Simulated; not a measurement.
# Molecular dynamics of H₈OSi₂

The input (input.yaml):

```yaml
crystal:
  periodic: [false, false, false]
  atoms:
    - { symbol: Si, position_ang: [0.329615, -0.097364, -0.141107] }
    - { symbol: O, position_ang: [-0.217524, -0.225281, 1.728062] }
    - { symbol: H, position_ang: [-1.178117, -0.410653, 1.855324] }
    - { symbol: H, position_ang: [1.697951, 0.440183, -0.442539] }
    - { symbol: Si, position_ang: [-1.099066, 1.792999, -0.422792] }
    - { symbol: H, position_ang: [-2.532337, 1.489081, -0.059678] }
    - { symbol: H, position_ang: [-0.692307, 2.984435, 0.400448] }
    - { symbol: H, position_ang: [-1.102017, 2.21881, -1.866784] }
    - { symbol: H, position_ang: [-0.17008, -1.055694, -1.188173] }
    - { symbol: H, position_ang: [1.081514, -1.491892, 0.636915] }
    - { symbol: H, position_ang: [0.428871, -1.165424, 1.510123] }
basis:
  gaussian: { orbitals: "6-31G*" }
hamiltonian:
  xc: pbe
md:
  timestep: 0.5
  n_steps: 200
  ensemble: nve
  temperature: 100.0
  initial_velocities: maxwell_boltzmann
  seed: 5116
```

Command:

```bash
$ dft run input.yaml --threads 1 --pin off --max-ram 2048MiB --backend cpu --events-out ev --progress --plain --runs-dir out
```

It starts at the highest image of a converged band. Of that band: Neighbouring images differ by up to 1.6 eV, so the band resolves the path poorly. A vibrational analysis at the climbing image gives one clearly imaginary mode, 1237i cm⁻¹: a first-order saddle point.

Output, in part (one step line in 4, the closing report, with atoms numbered from 0):

```
md step     0: t =     0.00 fs  T =   100.0 K  F+E_penalty+E_count = -17918.33321776 eV  E_kin = 0.116334 eV  conserved = -17918.21688376 eV  (25 SCF iters)
md step     4: t =     2.00 fs  T =    76.4 K  F+E_penalty+E_count = -17918.30552352 eV  E_kin = 0.088890 eV  conserved = -17918.21663319 eV  (25 SCF iters)
md step     8: t =     4.00 fs  T =    51.1 K  F+E_penalty+E_count = -17918.27588127 eV  E_kin = 0.059502 eV  conserved = -17918.21637912 eV  (25 SCF iters)
md step    12: t =     6.00 fs  T =    71.3 K  F+E_penalty+E_count = -17918.29952112 eV  E_kin = 0.082965 eV  conserved = -17918.21655614 eV  (25 SCF iters)
md step    16: t =     8.00 fs  T =   108.9 K  F+E_penalty+E_count = -17918.34337802 eV  E_kin = 0.126658 eV  conserved = -17918.21672030 eV  (24 SCF iters)
md step    20: t =    10.00 fs  T =   135.7 K  F+E_penalty+E_count = -17918.37439933 eV  E_kin = 0.157836 eV  conserved = -17918.21656374 eV  (26 SCF iters)
md step    24: t =    12.00 fs  T =   181.8 K  F+E_penalty+E_count = -17918.42795588 eV  E_kin = 0.211511 eV  conserved = -17918.21644530 eV  (24 SCF iters)
md step    28: t =    14.00 fs  T =   264.8 K  F+E_penalty+E_count = -17918.52481472 eV  E_kin = 0.308053 eV  conserved = -17918.21676187 eV  (24 SCF iters)
md step    32: t =    16.00 fs  T =   333.0 K  F+E_penalty+E_count = -17918.60429510 eV  E_kin = 0.387442 eV  conserved = -17918.21685286 eV  (24 SCF iters)
md step    36: t =    18.00 fs  T =   369.6 K  F+E_penalty+E_count = -17918.64665334 eV  E_kin = 0.429927 eV  conserved = -17918.21672660 eV  (25 SCF iters)
md step    40: t =    20.00 fs  T =   402.2 K  F+E_penalty+E_count = -17918.68454125 eV  E_kin = 0.467946 eV  conserved = -17918.21659542 eV  (24 SCF iters)
md step    44: t =    22.00 fs  T =   456.2 K  F+E_penalty+E_count = -17918.74746134 eV  E_kin = 0.530759 eV  conserved = -17918.21670227 eV  (24 SCF iters)
md step    48: t =    24.00 fs  T =   506.4 K  F+E_penalty+E_count = -17918.80610638 eV  E_kin = 0.589134 eV  conserved = -17918.21697259 eV  (24 SCF iters)
md step    52: t =    26.00 fs  T =   511.6 K  F+E_penalty+E_count = -17918.81185496 eV  E_kin = 0.595133 eV  conserved = -17918.21672235 eV  (24 SCF iters)
md step    56: t =    28.00 fs  T =   512.3 K  F+E_penalty+E_count = -17918.81256060 eV  E_kin = 0.595989 eV  conserved = -17918.21657182 eV  (24 SCF iters)
md step    60: t =    30.00 fs  T =   540.1 K  F+E_penalty+E_count = -17918.84491658 eV  E_kin = 0.628369 eV  conserved = -17918.21654765 eV  (24 SCF iters)
md step    64: t =    32.00 fs  T =   593.1 K  F+E_penalty+E_count = -17918.90670428 eV  E_kin = 0.689937 eV  conserved = -17918.21676691 eV  (24 SCF iters)
md step    68: t =    34.00 fs  T =   634.0 K  F+E_penalty+E_count = -17918.95426802 eV  E_kin = 0.737510 eV  conserved = -17918.21675757 eV  (24 SCF iters)
md step    72: t =    36.00 fs  T =   669.4 K  F+E_penalty+E_count = -17918.99530730 eV  E_kin = 0.778797 eV  conserved = -17918.21651067 eV  (24 SCF iters)
md step    76: t =    38.00 fs  T =   738.2 K  F+E_penalty+E_count = -17919.07558510 eV  E_kin = 0.858825 eV  conserved = -17918.21676001 eV  (24 SCF iters)
md step    80: t =    40.00 fs  T =   801.0 K  F+E_penalty+E_count = -17919.14870200 eV  E_kin = 0.931882 eV  conserved = -17918.21681967 eV  (24 SCF iters)
md step    84: t =    42.00 fs  T =   836.6 K  F+E_penalty+E_count = -17919.18998650 eV  E_kin = 0.973201 eV  conserved = -17918.21678536 eV  (25 SCF iters)
md step    88: t =    44.00 fs  T =   858.5 K  F+E_penalty+E_count = -17919.21523593 eV  E_kin = 0.998724 eV  conserved = -17918.21651173 eV  (24 SCF iters)
md step    92: t =    46.00 fs  T =   912.0 K  F+E_penalty+E_count = -17919.27761500 eV  E_kin = 1.060983 eV  conserved = -17918.21663226 eV  (23 SCF iters)
md step    96: t =    48.00 fs  T =   976.6 K  F+E_penalty+E_count = -17919.35294413 eV  E_kin = 1.136094 eV  conserved = -17918.21684969 eV  (24 SCF iters)
md step   100: t =    50.00 fs  T =  1017.6 K  F+E_penalty+E_count = -17919.40043197 eV  E_kin = 1.183848 eV  conserved = -17918.21658399 eV  (24 SCF iters)
md step   104: t =    52.00 fs  T =  1072.2 K  F+E_penalty+E_count = -17919.46388882 eV  E_kin = 1.247287 eV  conserved = -17918.21660205 eV  (24 SCF iters)
md step   108: t =    54.00 fs  T =  1141.8 K  F+E_penalty+E_count = -17919.54509144 eV  E_kin = 1.328314 eV  conserved = -17918.21677700 eV  (24 SCF iters)
md step   112: t =    56.00 fs  T =  1191.9 K  F+E_penalty+E_count = -17919.60360598 eV  E_kin = 1.386628 eV  conserved = -17918.21697765 eV  (24 SCF iters)
md step   116: t =    58.00 fs  T =  1196.4 K  F+E_penalty+E_count = -17919.60850545 eV  E_kin = 1.391865 eV  conserved = -17918.21664093 eV  (24 SCF iters)
md step   120: t =    60.00 fs  T =  1212.5 K  F+E_penalty+E_count = -17919.62713261 eV  E_kin = 1.410540 eV  conserved = -17918.21659217 eV  (24 SCF iters)
md step   124: t =    62.00 fs  T =  1251.7 K  F+E_penalty+E_count = -17919.67298882 eV  E_kin = 1.456112 eV  conserved = -17918.21687678 eV  (24 SCF iters)
md step   128: t =    64.00 fs  T =  1260.3 K  F+E_penalty+E_count = -17919.68313495 eV  E_kin = 1.466199 eV  conserved = -17918.21693595 eV  (24 SCF iters)
md step   132: t =    66.00 fs  T =  1223.8 K  F+E_penalty+E_count = -17919.64031421 eV  E_kin = 1.423648 eV  conserved = -17918.21666573 eV  (25 SCF iters)
md step   136: t =    68.00 fs  T =  1190.8 K  F+E_penalty+E_count = -17919.60185410 eV  E_kin = 1.385342 eV  conserved = -17918.21651188 eV  (23 SCF iters)
md step   140: t =    70.00 fs  T =  1183.2 K  F+E_penalty+E_count = -17919.59333780 eV  E_kin = 1.376429 eV  conserved = -17918.21690897 eV  (24 SCF iters)
md step   144: t =    72.00 fs  T =  1144.2 K  F+E_penalty+E_count = -17919.54775865 eV  E_kin = 1.331042 eV  conserved = -17918.21671695 eV  (24 SCF iters)
md step   148: t =    74.00 fs  T =  1101.9 K  F+E_penalty+E_count = -17919.49843302 eV  E_kin = 1.281910 eV  conserved = -17918.21652271 eV  (24 SCF iters)
md step   152: t =    76.00 fs  T =  1095.6 K  F+E_penalty+E_count = -17919.49113196 eV  E_kin = 1.274540 eV  conserved = -17918.21659178 eV  (24 SCF iters)
md step   156: t =    78.00 fs  T =  1108.9 K  F+E_penalty+E_count = -17919.50696007 eV  E_kin = 1.290071 eV  conserved = -17918.21688874 eV  (24 SCF iters)
md step   160: t =    80.00 fs  T =  1088.8 K  F+E_penalty+E_count = -17919.48346282 eV  E_kin = 1.266658 eV  conserved = -17918.21680495 eV  (25 SCF iters)
md step   164: t =    82.00 fs  T =  1053.6 K  F+E_penalty+E_count = -17919.44214070 eV  E_kin = 1.225747 eV  conserved = -17918.21639389 eV  (25 SCF iters)
md step   168: t =    84.00 fs  T =  1067.2 K  F+E_penalty+E_count = -17919.45826179 eV  E_kin = 1.241534 eV  conserved = -17918.21672754 eV  (27 SCF iters)
md step   172: t =    86.00 fs  T =  1081.1 K  F+E_penalty+E_count = -17919.47445016 eV  E_kin = 1.257641 eV  conserved = -17918.21680960 eV  (25 SCF iters)
md step   176: t =    88.00 fs  T =  1073.3 K  F+E_penalty+E_count = -17919.46522423 eV  E_kin = 1.248594 eV  conserved = -17918.21662995 eV  (24 SCF iters)
md step   180: t =    90.00 fs  T =  1081.5 K  F+E_penalty+E_count = -17919.47452082 eV  E_kin = 1.258121 eV  conserved = -17918.21639935 eV  (24 SCF iters)
md step   184: t =    92.00 fs  T =  1143.7 K  F+E_penalty+E_count = -17919.54717561 eV  E_kin = 1.330499 eV  conserved = -17918.21667634 eV  (24 SCF iters)
md step   188: t =    94.00 fs  T =  1208.3 K  F+E_penalty+E_count = -17919.62268629 eV  E_kin = 1.405676 eV  conserved = -17918.21701019 eV  (24 SCF iters)
md step   192: t =    96.00 fs  T =  1220.1 K  F+E_penalty+E_count = -17919.63608650 eV  E_kin = 1.419418 eV  conserved = -17918.21666846 eV  (24 SCF iters)
md step   196: t =    98.00 fs  T =  1233.2 K  F+E_penalty+E_count = -17919.65119578 eV  E_kin = 1.434601 eV  conserved = -17918.21659436 eV  (22 SCF iters)
md step   200: t =   100.00 fs  T =  1265.1 K  F+E_penalty+E_count = -17919.68856865 eV  E_kin = 1.471686 eV  conserved = -17918.21688258 eV  (24 SCF iters)
Total energy: -17919.68860992 eV, -658.5364100133 hartree
Atom 0 at     0.655377     0.086980    -1.284394 Å, force     0.093703     0.607323    -0.563747 eV/Å
Atom 1 at    -1.038281    -0.205824     3.395754 Å, force     0.271822     0.645925     0.302958 eV/Å
Atom 2 at    -0.969634     0.730891     3.088156 Å, force    -0.110401    -0.445709     0.049486 eV/Å
Atom 3 at     2.022110     0.733283    -1.332452 Å, force    -0.140861    -0.060945     0.086811 eV/Å
Atom 4 at    -0.958846     1.515085    -0.293063 Å, force     0.333880    -0.196478    -0.670741 eV/Å
Atom 5 at    -2.006356     0.602997     0.236837 Å, force    -0.218038     0.025948     0.261183 eV/Å
Atom 6 at    -0.308732     2.344865     0.773586 Å, force    -0.104740    -0.007205     0.122929 eV/Å
Atom 7 at    -1.581199     2.411691    -1.327821 Å, force     0.002970     0.068235     0.132994 eV/Å
Atom 8 at     0.362526    -0.300720    -2.739434 Å, force    -0.073765     0.024932     0.569576 eV/Å
Atom 9 at     0.713712    -1.081983    -0.386608 Å, force     0.111566    -0.498111     0.107484 eV/Å
Atom 10 at    -0.655110    -0.133939     4.303573 Å, force    -0.166136    -0.163916    -0.398934 eV/Å
Dipole moment:     0.117434     0.320184     0.234086 e Å
```

The run went to its last step. The conserved energy stayed within 0.046 meV per atom of its start (net change 9.1e-05 meV per atom), so the integration is sound. The kinetic energy rose, since the run started high on the potential surface and went downhill. It ends in pieces (H2O + H6Si2), so much of that is their flight and rotation, not heat. A run of 0.1 ps of so small a system gives no equilibrium averages. The orbitals stay closed-shell, which can raise the energy where a bond breaks towards radicals; this wasn't checked here.

Between its relaxed ends the band would form Si1–H10, O2–H11 and break Si1–O2, H10–H11. These pairs go: Si1–H10 1.77 → 1.48 Å, O2–H11 1.16 → 0.99 Å, Si1–O2 1.95 → 4.99 Å, H10–H11 1.14 → 4.98 Å. In the last frame they stand as after the step (other bonds may differ from the relaxed reactants and products). It ends as H2O + H6Si2. Pairs count as bonded within 1.25 times the sum of covalent radii (0.12 Å more for H–H).

Last frame:

```xyz
11
Properties=species:S:1:pos:R:3
Si 0.655 0.087 -1.284
O -1.038 -0.206 3.396
H -0.970 0.731 3.088
H 2.022 0.733 -1.333
Si -0.959 1.515 -0.293
H -2.006 0.603 0.237
H -0.309 2.345 0.774
H -1.581 2.412 -1.328
H 0.362 -0.301 -2.739
H 0.714 -1.082 -0.387
H -0.655 -0.134 4.304
```

The run took 5.7 min on 1 thread of Arm Neoverse V2 (shared host), peak memory 0.11 GiB.
